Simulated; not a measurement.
System: hcp Zn. Method: HSE06 (plane waves, PAW).

Geometries are from r²SCAN and were not relaxed again under HSE06. An unreconstructed slab of the (0001) face has 6 atoms, two equal faces of 5.877 Å² each and an energy of -19913.3919 eV. A bulk cell of 2 atoms with the same orientation and in-plane k mesh has -6637.8668 eV. Energies are extrapolated to zero smearing.

Run with plane-wave cutoff 500 eV, 12×12×1 k mesh (along the axes of the cell as run), Fermi–Dirac smearing 0.1 eV, scalar-relativistic PAW data made under PBE.

Worked out: γ = (E_slab − N E_bulk per atom)/2A = [-19913.3919 − 6 × (-6637.8668/2)]/(2 × 5.877) = 0.0177 eV/Å². With 16.022 J/m² per eV/Å² this is 0.28 J/m², or 0.10 eV per surface cell and face.

Note: exact exchange on metals is sensitive to the k mesh and can open a false gap; the run warned that its exchange threshold was loose for the stress.

The program is a first-principles code.
